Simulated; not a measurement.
Reaction: CH3S (SMILES [S]C, doublet) → CH3S (SMILES [CH2]S, doublet)
Each species at its own B3LYP-D3(BJ)/def2-TZVP minimum.

Total energies in hartree. Radicals and triplets start from unrestricted determinants; spin-orbit coupling is neglected. Correlated methods leave the cores frozen. No relativity.

| species | HF/cc-pV(T+d)Z | CCSD(T)/cc-pV(T+d)Z | HF/cc-pV(Q+d)Z | CCSD(T)/cc-pV(Q+d)Z | CCSD(T)/cc-pV(D+d)Z | CCSDT(Q)/cc-pV(D+d)Z |
|---|---|---|---|---|---|---|
| 1: CH3S (SMILES [S]C, doublet) | -437.15352 | -437.52789 | -437.15975 | -437.55673 | -437.42442 | -437.42565 |
| 2: CH3S (SMILES S[CH2], doublet) | -437.13154 | -437.50973 | -437.13813 | -437.53984 | -437.40484 | -437.40627 |

Work out the isomerisation energy (0 K, harmonic B3LYP-D3(BJ) zero-point energies) in kcal/mol: take Hartree-Fock from cc-pV(Q+d)Z, extrapolate the CCSD(T) correlation energy as X^-3 (X = 3, 4), and add CCSDT(Q) - CCSD(T) in cc-pV(D+d)Z. The further terms named in the bracket sum to -0.00412 hartree. 1 hartree = 627.51 kcal/mol.


Species 1: correlation (64·(-0.39698) - 27·(-0.37437))/37 = -0.41348; step -0.00123; E1 = -437.15975 + (-0.41348) + (-0.00123) = -437.57446
Species 2: correlation (64·(-0.40171) - 27·(-0.37819))/37 = -0.41887; step -0.00143; E2 = -437.13813 + (-0.41887) + (-0.00143) = -437.55843
-1·E1 +1·E2 -0.00412 = 0.01191 hartree = 7.5 kcal/mol.
